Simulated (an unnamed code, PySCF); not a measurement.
Donors bound to B(F)3. All species are isolated molecules in the gas phase. One relaxed conformer stands for each flexible species; it need not be the lowest. Strings in code marks are SMILES. Quantity: electronic binding energy of the ligand (relaxed singlet parts, no counterpoise or zero-point term). Level 1: PBE-D3(BJ)/def2-TZVP // PBE-D3(BJ)/def2-SVP (PySCF). Level 2: frozen-core CCSD(T)/cc-pVTZ // PBE-D3(BJ)/def2-SVP (unnamed code).

| case | level 1 (kcal/mol) | level 2 (kcal/mol) |
|---|---|---|
| CH3CN: [B(F)3(CH3CN)] | 8.1 | 6.7 |
| H2O: [B(F)3(H2O)] | 10.2 | 10.2 |
| CH3OH: [B(F)3(CH3OH)] | 13.0 | 14.6 |
| O(CH3)2: [B(F)3(O(CH3)2)] | 13.4 | 16.4 |
| pyridine: [B(F)3(pyridine)] | 24.7 | withheld |
| N(CH3)3: [B(F)3(N(CH3)3)] | 28.1 | 32.7 |

### Question
Fit level 2 = a + b·x to the 5 complete rows by least squares, with x = level 1 in kcal/mol. Give a, b and the rms residual, and predict the withheld value.

### Answer
Means of the 5 rows: x̄ = 14.56, ȳ = 16.12 kcal/mol. Σ(x − x̄)² = 247.85 and Σ(x − x̄)(y − ȳ) = 313.2, so b = 1.264 and a = ȳ − b·x̄ = -2.28 kcal/mol. The rms residual is 1.03 kcal/mol. At x = 24.7 the line gives 28.9 kcal/mol. The run for pyridine: [B(F)3(pyridine)] gave 25.1 kcal/mol, so the line is off by 3.8 kcal/mol, more than twice the rms residual.

Codes: unnamed code, PySCF.
